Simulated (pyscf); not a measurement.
Single points on ωB97X-D3(BJ)/def2-SVP structures (PySCF, gas phase). Correlated levels are frozen-core, on RHF or UHF. ΔMP2 is the change of the MP2 total energy from the triple- to the quadruple-zeta basis.

SMILES: O=C(O)[CH]
```xyz
6

O      0.8049    -0.2330    -0.8447
C     -0.0570    -0.0691     0.1440
O     -0.4417     0.9934     0.6109
C     -0.6206    -1.0908     0.9613
H      1.0916     0.6505    -1.1329
H     -1.6493    -1.3096     0.6121
```

Task: How much does it cost (ΔH, 298 K, CCSD(T)/def2-TZVPP + ΔMP2(QZVPP)) to split :HC–C(=O)–OH (SMILES [CH]C(=O)O) [singlet] at its C–O bond into OH• + •HC=C=O?

Result: C–O to OH• + •HC=C=O: 189.3 kJ/mol. The radicals are drawn with the spin at the cut bond; how far it spreads was not checked. :HC–C(=O)–OH [singlet] lies 242.2 kJ/mol over its isomer O=CH–CH=O, and others may lie lower still (electronic energy, ωB97M-D3(BJ)). Other isomers of •HC=C=O were not searched in full and may lie lower. A restricted singlet here is unstable towards spin polarisation, as is usual where a triplet lies low; its energy is less safe. The CCSD(T) − MP2 part came from the unnamed code, without density fitting, on the same reference. Left out: the spin-orbit lowering of OH.
